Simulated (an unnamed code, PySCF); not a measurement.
Atomisation energy: 9 cases among organics with oxygen, in kcal/mol, species as SMILES. Conventions: UHF or UKS for open shells; 6-311+G** with 5d; spin-orbit terms left out; atomisation electronic, to ground-state atoms; no dispersion term unless named; frozen cores in correlated levels; non-relativistic; LANL2DZ all-electron up to Ne; six Cartesian d functions in 6-31G* and its kin unless marked 5d. Basis-set limits of correlation are two-point, X^-3; Hartree-Fock from the larger set. [CCSD(T)-MP2]/basis is that difference in the basis named. First-principles rows: single points at B3LYP-D3(BJ) geometries (unnamed code).

Coupled cluster (unnamed code) is a level with limits of its own, used here on species with T1 under 0.025 (0.045 for open shells) and stable references: (a) RI-MP2/CBS(aug-cc-pVTZ,aug-cc-pVQZ)+[CCSD(T)-MP2]/aug-cc-pVTZ; (b) RI-MP2/CBS(cc-pVTZ,cc-pVQZ)+[CCSD(T)-MP2]/cc-pVTZ; (c) CCSD(T)/CBS(cc-pVTZ,cc-pVQZ).

| species | atoms | coupled cluster | difference of HF/6-31G* (unnamed code) | difference of PBE/LANL2DZ (unnamed code) | difference of BP86/def2-SVP (PySCF) | difference of B3LYP/6-311+G** (unnamed code) | difference of B3LYP/def2-TZVPD (unnamed code) | difference of wB97M-V/def2-TZVPD (unnamed code) |
|---|---|---|---|---|---|---|---|---|
| C#CO | 5 | 497.3 (c) | -171.9 | -13.5 | 25.6 | -5.4 | -1.5 | 1.8 |
| C=CO | 7 | 666.3 (a) | -198.1 | -12.4 | 24.9 | -7.2 | -3.1 | 0.3 |
| C(=O)(C)C | 10 | 978.0 (b) | -259.1 | -8.3 | 35.9 | -9.4 | -4.8 | 1.6 |
| CCC=O | 10 | 971.2 (a) | -258.7 | -10.2 | 36.8 | -9.4 | -4.8 | 1.6 |
| O=COCC | 11 | 1082.7 (a) | -312.2 | -21.5 | 46.5 | -13.6 | -7.0 | 1.7 |
| O=C(C)OC | 11 | 1086.7 (a) | -311.5 | -20.3 | 46.2 | -13.5 | -6.9 | 2.1 |
| C(O)(CC)=O | 11 | 1097.1 (a) | -315.7 | -22.7 | 45.1 | -14.7 | -8.8 | 1.7 |
| C(=O)CCC | 13 | 1265.7 (b) | -329.0 | -10.3 | 44.7 | -13.7 | -8.1 | 1.5 |
| O=CC(C)C | 13 | 1266.8 (b) | -330.0 | -10.7 | 43.8 | -14.6 | -9.1 | 1.3 |

```csv
level,cases,mean signed difference,mean absolute difference,median absolute difference,largest absolute difference
HF/6-31G* (unnamed code),9,-276.24,276.24,311.50,330.0
PBE/LANL2DZ (unnamed code),9,-14.43,14.43,12.40,22.7
BP86/def2-SVP (PySCF),9,38.83,38.83,43.80,46.5
B3LYP/6-311+G** (unnamed code),9,-11.28,11.28,13.50,14.7
B3LYP/def2-TZVPD (unnamed code),9,-6.01,6.01,6.90,9.1
wB97M-V/def2-TZVPD (unnamed code),9,1.51,1.51,1.60,2.1
```

HF/6-31G* lies above in 0 of 9 cases and within 2 kcal/mol in 0; mean signed difference -276.24 kcal/mol, mean absolute 276.24 kcal/mol (261.03 over the 7 cases of up to 11 atoms, 329.50 over the larger). These figures hold for the species listed. A straight line through its differences against the number of atoms has a slope of -21.61 kcal/mol an atom.

How the rows were picked: cases drawn at random among the computed members of the class with clean coupled-cluster diagnostics. The batch they came from held 31 cases of this property in the class: 0 with a tabulated value, 27 with clean coupled cluster alone, 4 with neither, which enter no statistics. The levels are drawn from those run on every case listed, the commonest habits more often. No case is left out for the size of its miss. Left out are saddle points of the reference geometry, anions that the best level run finds unbound, excited spin states, species near biochemistry, 298 K rows of species without real B3LYP wavenumbers, cases with under five habitual levels, runs that failed or that the program found above a lower state of the same kind, table entries that another table contradicts, and a share of species set aside by lot.
